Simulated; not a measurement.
Born–Oppenheimer molecular dynamics of CH2O3 (6 atoms, charge 0, multiplicity 1). It starts from a relaxed structure.

Theory: RKS B3LYP-D4/def2-mTZVP.

```json
{
  "ensemble": "NVE (Milne-controlled integrator)",
  "time step": "2 fs",
  "steps asked": "40",
  "starting velocities drawn for": "1000 K",
  "seed": "119406"
}
```

First frame:

```xyz
6
Properties=species:S:1:pos:R:3
O -0.654 -0.882 0.749
C -0.055 -0.092 0.063
O 1.258 -0.132 -0.213
O -0.588 0.975 -0.552
H 1.614 -0.910 0.243
H -1.534 0.977 -0.335
```

What does the run give?

The run went to its last step.

```yaml
steps_done: 40
time_covered: 80 fs
mean_temperature_over_the_second_half: 765981 K
spread_of_the_potential_energy_over_the_second_half: 532.6 meV per atom
mean_potential_energy_of_the_second_half_above_the_start: 2515.4 meV per atom
```

The conserved energy changed by up to 160000 meV per atom, so the integration failed: the time step of 2 fs is too long for the fastest motions that this run met, and the later frames carry no physical meaning.

What happens to the structure?

Parted: C2–O3 1.34 → 4.17 Å, O3–H5 0.97 → 98.69 Å, O4–H6 0.97 → 39.12 Å. It ends as CO2 + H + H + O. Pairs count as bonded within 1.25 times the sum of covalent radii (0.12 Å more for H–H). The details hang on the random start.

How do temperature and energy run in time?


```json
{"time (fs)": "0.0", "T (K)": "1000", "potential energy less start (eV)": "0.000", "conserved less start (meV/atom)": "0.00"}
{"time (fs)": "2.0", "T (K)": "779", "potential energy less start (eV)": "0.222", "conserved less start (meV/atom)": "17.97"}
{"time (fs)": "4.0", "T (K)": "1043", "potential energy less start (eV)": "0.340", "conserved less start (meV/atom)": "60.36"}
{"time (fs)": "6.0", "T (K)": "453", "potential energy less start (eV)": "0.393", "conserved less start (meV/atom)": "18.38"}
{"time (fs)": "8.0", "T (K)": "222", "potential energy less start (eV)": "0.534", "conserved less start (meV/atom)": "22.00"}
{"time (fs)": "10.0", "T (K)": "875", "potential energy less start (eV)": "0.948", "conserved less start (meV/atom)": "147.27"}
{"time (fs)": "12.0", "T (K)": "3654", "potential energy less start (eV)": "0.874", "conserved less start (meV/atom)": "374.30"}
{"time (fs)": "14.0", "T (K)": "2041", "potential energy less start (eV)": "0.292", "conserved less start (meV/atom)": "138.39"}
{"time (fs)": "16.0", "T (K)": "1449", "potential energy less start (eV)": "1.201", "conserved less start (meV/atom)": "238.93"}
{"time (fs)": "18.0", "T (K)": "2652", "potential energy less start (eV)": "0.272", "conserved less start (meV/atom)": "187.66"}
{"time (fs)": "20.0", "T (K)": "1359", "potential energy less start (eV)": "4.080", "conserved less start (meV/atom)": "710.86"}
{"time (fs)": "22.0", "T (K)": "126457", "potential energy less start (eV)": "6.458", "conserved less start (meV/atom)": "11887.48"}
{"time (fs)": "24.0", "T (K)": "4373", "potential energy less start (eV)": "7.036", "conserved less start (meV/atom)": "1463.27"}
{"time (fs)": "26.0", "T (K)": "64126", "potential energy less start (eV)": "7.839", "conserved less start (meV/atom)": "6746.23"}
{"time (fs)": "28.0", "T (K)": "80527", "potential energy less start (eV)": "7.721", "conserved less start (meV/atom)": "8139.92"}
{"time (fs)": "30.0", "T (K)": "5727", "potential energy less start (eV)": "7.689", "conserved less start (meV/atom)": "1688.80"}
{"time (fs)": "32.0", "T (K)": "61723", "potential energy less start (eV)": "8.000", "conserved less start (meV/atom)": "6566.00"}
{"time (fs)": "34.0", "T (K)": "78236", "potential energy less start (eV)": "8.802", "conserved less start (meV/atom)": "8122.67"}
{"time (fs)": "36.0", "T (K)": "12480", "potential energy less start (eV)": "9.586", "conserved less start (meV/atom)": "2586.92"}
{"time (fs)": "38.0", "T (K)": "62323", "potential energy less start (eV)": "9.207", "conserved less start (meV/atom)": "6818.87"}
{"time (fs)": "40.0", "T (K)": "78108", "potential energy less start (eV)": "9.307", "conserved less start (meV/atom)": "8195.87"}
{"time (fs)": "42.0", "T (K)": "9267", "potential energy less start (eV)": "8.295", "conserved less start (meV/atom)": "2094.91"}
{"time (fs)": "44.0", "T (K)": "96752", "potential energy less start (eV)": "25.780", "conserved less start (meV/atom)": "12547.82"}
{"time (fs)": "46.0", "T (K)": "1790122", "potential energy less start (eV)": "13.311", "conserved less start (meV/atom)": "156393.08"}
{"time (fs)": "48.0", "T (K)": "142349", "potential energy less start (eV)": "13.377", "conserved less start (meV/atom)": "14410.10"}
{"time (fs)": "50.0", "T (K)": "1155230", "potential energy less start (eV)": "13.527", "conserved less start (meV/atom)": "101718.38"}
{"time (fs)": "52.0", "T (K)": "1248930", "potential energy less start (eV)": "13.970", "conserved less start (meV/atom)": "109866.62"}
{"time (fs)": "54.0", "T (K)": "169323", "potential energy less start (eV)": "14.254", "conserved less start (meV/atom)": "16880.66"}
{"time (fs)": "56.0", "T (K)": "1151884", "potential energy less start (eV)": "14.797", "conserved less start (meV/atom)": "101641.75"}
{"time (fs)": "58.0", "T (K)": "1245693", "potential energy less start (eV)": "15.302", "conserved less start (meV/atom)": "109809.64"}
{"time (fs)": "60.0", "T (K)": "168317", "potential energy less start (eV)": "15.396", "conserved less start (meV/atom)": "16984.21"}
{"time (fs)": "62.0", "T (K)": "1149607", "potential energy less start (eV)": "15.573", "conserved less start (meV/atom)": "101574.73"}
{"time (fs)": "64.0", "T (K)": "1244358", "potential energy less start (eV)": "15.587", "conserved less start (meV/atom)": "109742.16"}
{"time (fs)": "66.0", "T (K)": "169513", "potential energy less start (eV)": "15.411", "conserved less start (meV/atom)": "17089.81"}
{"time (fs)": "68.0", "T (K)": "1149095", "potential energy less start (eV)": "15.560", "conserved less start (meV/atom)": "101528.53"}
{"time (fs)": "70.0", "T (K)": "1243652", "potential energy less start (eV)": "15.736", "conserved less start (meV/atom)": "109706.17"}
{"time (fs)": "72.0", "T (K)": "169606", "potential energy less start (eV)": "15.720", "conserved less start (meV/atom)": "17149.29"}
{"time (fs)": "74.0", "T (K)": "1147472", "potential energy less start (eV)": "16.149", "conserved less start (meV/atom)": "101486.70"}
{"time (fs)": "76.0", "T (K)": "1241238", "potential energy less start (eV)": "16.645", "conserved less start (meV/atom)": "109649.56"}
{"time (fs)": "78.0", "T (K)": "169804", "potential energy less start (eV)": "16.517", "conserved less start (meV/atom)": "17299.23"}
{"time (fs)": "80.0", "T (K)": "1145276", "potential energy less start (eV)": "16.723", "conserved less start (meV/atom)": "101393.20"}
```

The run took 76 s on 1 thread of Arm Neoverse V1, on a shared host, peak memory 0.16 GiB.
